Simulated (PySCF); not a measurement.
The scaffold ethyl-X carries different groups X. Isolated molecules, 0 K electronic values unless said otherwise. One relaxed conformer stands for each flexible species; it need not be the lowest. Strings in code marks are SMILES.

Method: PBE-D3(BJ)/def2-TZVP // B3LYP-D3(BJ)/def2-TZVP run with PySCF. Delta-SCF ions had no search for a lower state. 

| species | vertical ionisation energy (Delta-SCF) (eV) | HOMO–LUMO gap (eV) |
|---|---|---|
| X = acetyl | 9.24 | 4.11 |
| X = carboxy | 10.28 | 5.52 |
| X = mercapto (`CCS` (C–C–S–H torsion 62°)) | 9.09 | … |
| X = borono (`CCB(O)O`) | – | 7.09 |
| X = methylsulfinyl (`CC[S@](C)=O` (C–C–S–O torsion 44°)) | 8.59 | 5.19 |
| X = selanyl (`[SeH]CC` (C–C–Se–H torsion 63°)) | 8.72 | 4.51 |
| X = carbamoyl (`CCC(N)=O` (C–C–C–O torsion 25°)) | 9.45 | … |
| X = propynyl | 9.16 | … |

**Question.** What belongs in the gaps?

**Answer.** 
- X = mercapto (`CCS` (C–C–S–H torsion 62°)), HOMO–LUMO gap (eV): 5.08
- X = carbamoyl (`CCC(N)=O` (C–C–C–O torsion 25°)), HOMO–LUMO gap (eV): 5.30
- X = propynyl, HOMO–LUMO gap (eV): 6.19
